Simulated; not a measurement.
Input (PBE0/def2-TZVP):

Input:
```yaml
crystal:
  periodic: [false, false, false]
  atoms:
    - {symbol: P, position_ang: [-0.00000000, -0.00000000, -0.98809696]}
    - {symbol: P, position_ang: [0.00000000, 0.00000000, 0.98809696]}
basis:
  gaussian:
    orbitals: def2-TZVP
hamiltonian:
  xc: {name: PBE0}
total_charge: 1
magnetization: {spin_polarized: true, initial_magnetization: 1}
```

Output:

```
Functional definition: PBE0
integrals: 0.01 GiB planned
564 factors; their error is unknown
mean field: 0.22 GiB planned
mean field evaluation 1: about -18557.2681 eV, gradient 1.9e1 eV
mean field evaluation 2: about -18557.7564 eV, gradient 1.7e1 eV
mean field evaluation 4: about -18559.4397 eV, gradient 2.2e-1 eV
mean field evaluation 8: about -18559.4586 eV, gradient 1.5e-3 eV
mean field evaluation 16: about -18559.5082 eV, gradient 5.8e-1 eV
mean field evaluation 32: about -18559.9995 eV, gradient 3.0e-5 eV
mean field -18559.99949372 eV, -682.0674009747 hartree, gradient 2.9e-6 eV, S^2 0.754146; 6 other end points of the search recorded, 0 dependent functions left out
reference -18559.99951436 eV, -682.0674017331 hartree; 15, 14 occupied and 59, 60 virtual orbitals, 564 factors
Total energy: -18559.99951436 eV, -682.0674017331 hartree
```
